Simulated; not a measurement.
AlN, triplet in aug-cc-pVTZ: errors against RCCSDT(Q)

Geometry: that of the AlN⁻, doublet, kept fixed.

```xyz
2

Al    0.0000    0.0000    0.0000
N     0.0000    0.0000    1.7720
```

Basis aug-cc-pVTZ. Only valence electrons are correlated (noble-gas cores frozen), which leaves 8 electrons in 90 orbitals. Prefix R: restricted or restricted open-shell reference; prefix U: unrestricted. Active spaces: valence = (8e, 8o) chosen from the atoms' valence shells.

Full CI isn't at hand for all of this; RCCSDT(Q) serves as the reference, and is uncertain by about the last step of the cluster series. The frozen core follows each run's orbitals, which can shift R against U totals by a few meV.

Coupled cluster chose its determinant by trial CCSD, here up to 0.43 eV above the lowest Hartree–Fock solution of its kind, and MP2 stands on that determinant too.

* UHF ⟨S²⟩: 2.160
* ⟨S²⟩ of the determinant under UCCSD: 2.070
* T1 diagnostic (RCCSD): 0.0789
* largest doubles amplitude (RCCSD): 0.061
* T1 diagnostic (UCCSD): 0.0620

```
   level  E − E(determinant under the R cluster runs) (eV)
    RMP2                                           -5.3833
    UMP2                                           -5.4283
   RCCSD                                           -6.2790
   UCCSD                                           -6.2899
RCCSD(T)                                           -6.5833
UCCSD(T)                                           -6.5840
```

(1) Estimate how far RCCSDT(Q) in aug-cc-pVTZ lies from RCCSD(T). The table doesn't fix it; the size of (T) and the diagnostics are the guide.

(1) RCCSDT(Q) in aug-cc-pVTZ lies 3.26 mEh below RCCSD(T), which is 29 % of the (T) step (-11.18 mEh). T1 is raised, and the rest is a large part of (T). The miss exceeds 1 kcal/mol.

The other levels:

| level | E − E(RCCSDT(Q)) (mEh) | share of correlation (%) | wall time |
| --- | --- | --- | --- |
| BCCD(T) | 2.86 | 98.83 | 6.5 s (H100) |
| RCCSDT | 1.11 | 99.55 | – |
| UCCSDT | 1.03 | 99.58 | – |
| UCCSDT(Q) | -0.14 | 100.06 | 12 s (H100) |
| CASSCF (valence space)† | 178.96 | – | – |
| NEVPT2 (valence space)† | 41.62 | – | 4.5 s (H100) |
| NEVPT4(SD) (valence space)† | 13.54 | – | 6 s (H100) |
| MRCISD (valence space)† | 20.21 | – | – |
| MRCISD+Q (valence space)† | 10.72 | – | 6.5 s (H100) |

A dagger marks rows that describe another state than the reference (another or a broken symmetry, a higher spin or other natural occupations), so the difference isn't the method's error.

The correlation energy at RCCSDT(Q), counted from the determinant under the R cluster runs, is -6.672 eV. That run took 12 s on 2 threads of AMD EPYC 7R13 with a shared H100 80 GB, shared host.

Run but not shown, since their state or frozen core can't be matched to the reference's or they repeat it: RHF, UHF.

Times hold each run's SCF and search for its determinant on a shared host, so for small cases they say little of a method's own cost.
